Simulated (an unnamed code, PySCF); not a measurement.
System: sum formula BPH3, net charge 0, doublet state. It need not be the lowest isomer of its formula. 
Coordinates optimised at B3LYP-D3(BJ)/def2-TZVP (unnamed code):
```xyz
5

B      0.0943    -0.3580    -1.2104
H     -0.6078     0.0790    -2.0676
H      0.8731    -1.2208    -1.4761
P     -0.1324     0.1823     0.5783
H      1.2493     0.1979     0.9212
```
Charge 0, spin multiplicity 2.


Quantity: enthalpy of formation at 298 K (from the atomisation energy, B3LYP-D3(BJ)/def2-TZVP harmonic zero-point and thermal terms from PySCF, and the atoms' enthalpies of formation in the G2/97 table, which holds older values for B and Si; no spin-orbit terms, and no core term in the frozen-core levels), in eV. Cores are frozen in the correlated levels unless marked. UHF or UKS for open shells. Spin-orbit coupling is left out. Non-relativistic. The coupled-cluster limit lacks core correlation, which all-electron functionals hold. CBS marks a two-point X^-3 extrapolation of the correlation energy; Hartree-Fock from the larger set.

```json
[
 {"level": "HF/6-31G", "program": "unnamed code", "enthalpy of formation at 298 K (eV)": "6.98"},
 {"level": "HF/aug-cc-pV(D+d)Z", "program": "unnamed code", "enthalpy of formation at 298 K (eV)": "5.95"},
 {"level": "HF/def2-QZVPPD", "program": "unnamed code", "enthalpy of formation at 298 K (eV)": "5.72"},
 {"level": "HF-D3(BJ)/def2-TZVPD", "program": "PySCF + dftd3", "enthalpy of formation at 298 K (eV)": "5.09"}
]
```

Question: What does CCSD(T)/CBS(cc-pV(T+d)Z,cc-pV(Q+d)Z) (unnamed code) give?

Answer: 2.39 eV
